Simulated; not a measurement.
in.yaml

```yaml
crystal:
  periodic: [false, false, false]
  atoms:
    - {symbol: O, position_ang: [0.000000, 0.000000, 1.321709]}
    - {symbol: C, position_ang: [0.000000, 0.000000, 0.095178]}
    - {symbol: C, position_ang: [0.000000, 1.285490, -0.700224]}
    - {symbol: C, position_ang: [0.000000, -1.285490, -0.700224]}
    - {symbol: H, position_ang: [0.000000, 2.134917, -0.017347]}
    - {symbol: H, position_ang: [0.000000, -2.134917, -0.017347]}
    - {symbol: H, position_ang: [-0.881086, 1.331548, -1.347895]}
    - {symbol: H, position_ang: [0.881086, 1.331548, -1.347895]}
    - {symbol: H, position_ang: [0.881086, -1.331548, -1.347895]}
    - {symbol: H, position_ang: [-0.881086, -1.331548, -1.347895]}
basis:
  gaussian: {orbitals: STO-3G}
magnetization: {spin_polarized: false}
correlation: {method: ccsdtq, electrons: outside_noble_gas}
```

```sh
$ dft run in.yaml --threads 2 --pin off --events-out ev --progress --plain --max-ram 24576MiB --backend cuda --devices 0, --max-vram 18GiB
```

Output:

```
516 factors; integrals over basis functions are off by at most 3.1e-8 eV
mean field evaluation 1: about -5153.0359 eV, gradient 3.5e1 eV
mean field evaluation 2: about -5153.2177 eV, gradient 3.5e1 eV
mean field evaluation 4: about -5157.4370 eV, gradient 2.8e0 eV
mean field evaluation 8: about -5157.4886 eV, gradient 7.6e-2 eV
mean field evaluation 16: about -5157.2943 eV, gradient 8.6e-1 eV
mean field -5157.48860309 eV, -189.5342102923 hartree, gradient 1.2e-6 eV, S^2 0.000000; 0 other end points of the search recorded, 0 dependent functions left out; unrestricted orbitals would lower it
4 core orbitals not correlated: weight in the atoms' cores, before any rotation towards them, 1.000 or more for the frozen orbitals, at most 0.000 for the correlated occupied ones
reference -5157.48860309 eV, -189.5342102923 hartree; 12, 12 occupied and 10, 10 virtual orbitals, 516 factors
second order -5.92330682 eV of doubles, -0.00000000 eV of singles
cycle   1  -6.83332892 eV  change   -9.1e-1 eV  update   9.4e-2
cycle   2  -7.31048990 eV  change   -4.8e-1 eV  update   4.1e-2
cycle   3  -7.52267320 eV  change   -2.1e-1 eV  update   2.1e-2
cycle   4  -7.53573888 eV  change   -1.3e-2 eV  update   5.5e-3
cycle   5  -7.53856778 eV  change   -2.8e-3 eV  update   2.3e-3
cycle   6  -7.53791393 eV  change    6.5e-4 eV  update   7.0e-4
cycle   7  -7.53739932 eV  change    5.1e-4 eV  update   3.1e-4
cycle   8  -7.53727673 eV  change    1.2e-4 eV  update   9.2e-5
cycle   9  -7.53730263 eV  change   -2.6e-5 eV  update   4.1e-5
cycle  10  -7.53731419 eV  change   -1.2e-5 eV  update   2.1e-5
cycle  11  -7.53730718 eV  change    7.0e-6 eV  update   8.6e-6
cycle  12  -7.53731080 eV  change   -3.6e-6 eV  update   4.8e-6
cycle  13  -7.53730843 eV  change    2.4e-6 eV  update   2.7e-6
Total energy: -5165.02591152 eV, -189.8112012681 hartree
```

Ran on 2 threads of AMD EPYC 7R13 with a shared H100 80 GB, shared host: 26 s wall, 0.9 GiB peak host memory.
